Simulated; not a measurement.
C7H8 can be A, `C1[C@H]2[C@@H]3[C@H]2[C@@H]2[C@H]1[C@H]32`, or B, `CC=C1C=CC=C1`.

Gas-phase electronic energies from the program, PBE0-D4/def2-TZVP geometries. CCSD(T)/CBS adds triple-zeta CCSD(T) − MP2 to the extrapolated MP2 energy (def2 sets, frozen cores). Functionals use def2-TZVPP.

A:

Z-matrix (Å, degrees):
```
C
C 1 1.506
C 1 1.506 2 98.8
H 1 1.094 2 112.3 3 -118.5
H 1 1.094 2 112.3 3 118.5
C 2 1.507 1 110.6 3 32.3
C 2 1.507 1 110.6 3 -32.3
H 2 1.083 1 122.1 3 180.0
C 3 1.507 1 110.6 2 -32.3
C 3 1.507 1 110.6 2 32.3
H 3 1.083 1 122.1 2 180.0
H 6 1.080 2 124.6 1 137.7
H 7 1.080 2 124.6 1 -137.7
H 9 1.081 3 124.6 1 -137.7
H 10 1.080 3 124.6 1 137.7
```

B:

```xyz
15

C    -0.610    1.179   -2.030
C    -0.992    0.717   -0.674
C    -0.227    0.013    0.176
C     1.141   -0.465   -0.012
C     1.502   -1.125    1.108
C     0.392   -1.103    2.059
C    -0.636   -0.427    1.509
H    -1.300    0.776   -2.779
H     0.404    0.887   -2.300
H    -0.688    2.269   -2.098
H    -1.995    0.978   -0.343
H     1.746   -0.311   -0.893
H     2.456   -1.601    1.289
H     0.411   -1.558    3.040
H    -1.604   -0.228    1.947
```

Question: Which is lower in electronic energy at CCSD(T)/CBS, and by how much? (Best estimate.)

Answer: The calculation gave: B, by 36.4 kcal/mol.

Question: Give E(B) − E(A) in kcal/mol with PBE-D4, PBE0-D4, CCSD(T)/def2-TZVPP, HF/def2-TZVPP, LDA (SPW92), BLYP-D4, r2SCAN-D4. (An estimate is asked.)

Answer: Computed: PBE-D4 -34.4, PBE0-D4 -29.0, CCSD(T)/def2-TZVPP -36.0, HF/def2-TZVPP -45.4, LDA (SPW92) -23.9, BLYP-D4 -51.9, r2SCAN-D4 -37.1. None reverses the order clearly.

Question: Does the order hold for the free energy at 298.15 K (harmonic terms from PBE0-D4)? (An estimate is asked.)

Answer: The calculation gave: Yes: G(B) − G(A) = -39.9 kcal/mol.

Largest T1 diagnostic: 0.011.

In def2-TZVPP, CCSD(T) changes the Hartree–Fock value by +9.4 kcal/mol (the triples alone add −1.4 kcal/mol) and MP2 changes it by +14.0 kcal/mol. From r2SCAN to r2SCAN0 (25 % exact exchange), in def2-TZVPP and without D4, E(B) − E(A) moves by +5.4 kcal/mol.

Wall-clock times of runs on species here (15 atoms): r2SCAN-D4/def2-TZVPP single point (2 runs), 2.9 to 5.5 s each; BLYP-D4/def2-TZVPP single point (2 runs), 2.4 to 6.5 s each; PBE0-D4/def2-TZVPP single point (2 runs), 2.5 to 6.5 s each; CCSD(T)/def2-TZVPP single point (2 runs), 7.5 to 14 s each; PBE0-D4/def2-TZVP relaxation (2 runs), 14 to 36 s each; PBE0-D4/def2-TZVP vibrational analysis (2 runs), 2.2 to 3.8 min each. They ran on one NVIDIA H100 GPU, with 2 threads of AMD EPYC 7R13. The hosts and some GPUs were shared, and the program was a development build.
